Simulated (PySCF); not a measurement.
# doublet C2H4Si+: levels of theory compared

We compute a comparison of 6 runs (U-wB97X/6-311+G**, UB2PLYP/6-311+G**, UM06-2X/6-311+G**, UPBE0/6-311+G**, UTPSS/6-311+G**, USCS-MP2/6-311+G**) of doublet C2H4Si+. Input form: a Python script.

Program for the calculation: PySCF 2.14.0.

4 further runs of the same task are left out: 1 that didn't finish, 3 set aside as unsound or not needed. Runs told in other sessions of the task aren't counted.

## 1. The system as given

C2H4Si+ has 7 atoms, charge +1, and is taken as a doublet. As SMILES of the parent species, `C#C[SiH3]`. Geometry: relaxed at PBE0-D4/def2-TZVP. That shape belongs to the parent species and isn't relaxed for this state.

Bond lengths: C1–C2 1.206 Å, C2–Si3 1.823 Å, C1–H4 1.066 Å, Si3–H5 1.483 Å, Si3–H6 1.483 Å, Si3–H7 1.483 Å. Angles: C1–C2–Si3 180.0°, C2–C1–H4 180.0°, C2–Si3–H5 109.3°, C2–Si3–H6 109.3°, C2–Si3–H7 109.3°, H5–Si3–H6 109.6°, H5–Si3–H7 109.6°, H6–Si3–H7 109.6°.

## 2. A single-point energy at U-wB97X/6-311+G(d,p) (run 1)

Contents of calc.py:

```python
from pyscf import gto, dft

mol = gto.M(
    atom=[
    ('C', (-0.580700, -1.871400, 0.172200)),
    ('C', (-0.218500, -0.726500, 0.062400)),
    ('Si', (0.329800, 1.004300, -0.103800)),
    ('H', (-0.901000, -2.883500, 0.269300)),
    ('H', (-0.094500, 1.528300, -1.425000)),
    ('H', (-0.281700, 1.818100, 0.974900)),
    ('H', (1.807900, 1.062900, 0.004400)),
],
    basis='6-311+g**',
    charge=1,
    spin=1,
    max_memory=1860,
    verbose=3,
)

mf = dft.UKS(mol, xc='wb97x')
mf.grids.level = 5
mf.conv_tol = 1e-10
mf.kernel()
if not mf.converged:
    mf = mf.newton().run(mf.mo_coeff, mf.mo_occ)

etot = mf.e_tot
print('Final energy', etot)
```

Started as:

```console
$ OMP_NUM_THREADS=1 python calc.py
```

What it wrote:

```text
WARN: HOMO -0.329989870491026 >= LUMO -0.329989870491031

converged SCF energy = -367.638012992533  <S^2> = 0.75517201  2S+1 = 2.0051653
Final energy -367.63801299253305
```

It took 48 s on 1 thread of Arm Neoverse V2, shared host; peak memory 0.51 GiB.

## 3. A single-point energy at UB2PLYP/6-311+G(d,p) (run 2)

Contents of input.py:

```python
from pyscf import gto, dft, mp

mol = gto.M(
    atom='''
C   -0.580700  -1.871400   0.172200
C   -0.218500  -0.726500   0.062400
Si   0.329800   1.004300  -0.103800
H   -0.901000  -2.883500   0.269300
H   -0.094500   1.528300  -1.425000
H   -0.281700   1.818100   0.974900
H    1.807900   1.062900   0.004400
''',
    charge=1,
    basis='6-311+g**',
    verbose=3,
    spin=1,
    max_memory=1860,
)

mf = dft.UKS(mol, xc='0.53*HF + 0.47*B88, 0.73*LYP')
mf.conv_tol = 1e-10
mf.grids.level = 5
mf.kernel()
if not mf.converged:
    mf = mf.newton().run(mf.mo_coeff, mf.mo_occ)

pt = mp.MP2(mf, frozen=7).run()
energy = mf.e_tot + 0.27 * pt.e_corr
print('PT2 part  %.8f' % (0.27 * pt.e_corr))
print('E(%s) = %.9f' % ('B2PLYP', energy))
```

Started as:

```console
$ OMP_NUM_THREADS=1 python input.py
```

What it wrote:

```text
WARN: HOMO -0.323597452389742 >= LUMO -0.323597452389749

converged SCF energy = -367.350761300103  <S^2> = 0.75470253  2S+1 = 2.004697
E(UMP2) = -367.752314959102  E_corr = -0.401553658998941
E(SCS-UMP2) = -367.759372592601  E_corr = -0.408611292498769
PT2 part  -0.10841949
E(B2PLYP) = -367.459180788
```

It took 36 s on 1 thread of Arm Neoverse V2, shared host; peak memory 0.51 GiB.

## 4. The energy at UM06-2X/6-311+G(d,p) (run 3)

Contents of start.xyz:

```xyz
7

C     -0.580700    -1.871400     0.172200
C     -0.218500    -0.726500     0.062400
Si     0.329800     1.004300    -0.103800
H     -0.901000    -2.883500     0.269300
H     -0.094500     1.528300    -1.425000
H     -0.281700     1.818100     0.974900
H      1.807900     1.062900     0.004400
```

Contents of job.py:

```python
from pyscf import gto, dft

mol = gto.M(
    atom='start.xyz',
    max_memory=1860,
    spin=1,
    verbose=3,
    charge=1,
    basis='6-311+g**',
)

mf = dft.UKS(mol)
mf.xc = 'm06-2x'
mf.grids.level = 5
mf.conv_tol = 1e-10
mf.kernel()
if not mf.converged:
    mf = mf.newton().run(mf.mo_coeff, mf.mo_occ)

energy = mf.e_tot
print(f'total energy: {energy:.8f} hartree')
```

Started as:

```console
$ OMP_NUM_THREADS=1 python job.py
```

What it wrote:

```text
WARN: HOMO -0.330110881445983 >= LUMO -0.330110881445988

converged SCF energy = -367.606124439822  <S^2> = 0.75540405  2S+1 = 2.0053968
total energy: -367.60612444 hartree
```

Run time: 1.8 min. Hardware: 1 thread of Arm Neoverse V2, shared host; peak memory 0.57 GiB.

Runs 4 to 5 aren't shown in full; the table further down has their settings and results.

## 5. A single-point energy at USCS-MP2/6-311+G(d,p) (run 6)

Contents of job.py:

```python
from pyscf import gto, mp

molecule = gto.M(
    atom=[
    ('C', (-0.580700, -1.871400, 0.172200)),
    ('C', (-0.218500, -0.726500, 0.062400)),
    ('Si', (0.329800, 1.004300, -0.103800)),
    ('H', (-0.901000, -2.883500, 0.269300)),
    ('H', (-0.094500, 1.528300, -1.425000)),
    ('H', (-0.281700, 1.818100, 0.974900)),
    ('H', (1.807900, 1.062900, 0.004400)),
],
    basis='6-311+g**',
    max_memory=1860,
    charge=1,
    spin=1,
    verbose=3,
)

mf = molecule.UHF()
mf.conv_tol = 1e-10
mf.kernel()
if not mf.converged:
    mf = mf.newton().run(mf.mo_coeff, mf.mo_occ)

pt = mp.MP2(mf, frozen=7).run()
e_final = mf.e_tot + 1.2 * pt.e_corr_os + pt.e_corr_ss / 3
print('E = %.10f Eh' % e_final)
```

Started as:

```console
$ OMP_NUM_THREADS=1 python job.py
```

What it wrote:

```text
converged SCF energy = -366.611313584224  <S^2> = 0.75545088  2S+1 = 2.0054435
E(UMP2) = -366.92485449519  E_corr = -0.313540910966144
E(SCS-UMP2) = -366.932694518403  E_corr = -0.321380934179229
E = -366.9326945184 Eh
```

Run time: 4.2 s. Hardware: 1 thread of Arm Neoverse V2, shared host; peak memory 0.23 GiB.

## 6. Overview of the runs

| run | level | frozen core orbitals | integration grid | energy (Eh) | HOMO energy (eV) | LUMO energy (eV) | ⟨S²⟩ | wall time |
| --- | --- | --- | --- | --- | --- | --- | --- | --- |
| 1 | U-wB97X/6-311+G** | – | 5 | -367.638013 | -17.33 | -10.80 | 0.755 | 48 s |
| 2 | UB2PLYP/6-311+G** | 7 | 5 | -367.459181 | -16.05 | -11.33 | 0.755 | 36 s |
| 3 | UM06-2X/6-311+G** | – | 5 | -367.606124 | -16.10 | -11.87 | 0.755 | 1.8 min |
| 4 | UPBE0/6-311+G** | – | 5 | -367.445788 | -14.99 | -12.86 | 0.756 | 77 s |
| 5 | UTPSS/6-311+G** | – | 5 | -367.724987 | -13.90 | -13.60 | 0.754 | 2 min |
| 6 | USCS-MP2/6-311+G** | 7 | – | -366.932695 | -17.94 | -8.14 | 0.755 | 4.2 s |

## 7. What came out

| quantity | value |
| --- | --- |
| run 6: total energy | -366.93269 Eh |
| run 6: HOMO energy (Hartree–Fock orbitals) (highest over α and β) | -17.94 eV |
| run 6: LUMO energy (Hartree–Fock orbitals) (lowest over α and β) | -8.14 eV |
| run 6: correlation energy (7 core orbitals frozen) | -321.4 mEh |
| run 6: ⟨S²⟩ of the reference determinant | 0.755 |

In words: Totals of different functionals can't be ranked against each other. All runs together took 6.5 min, the longest 2 min.
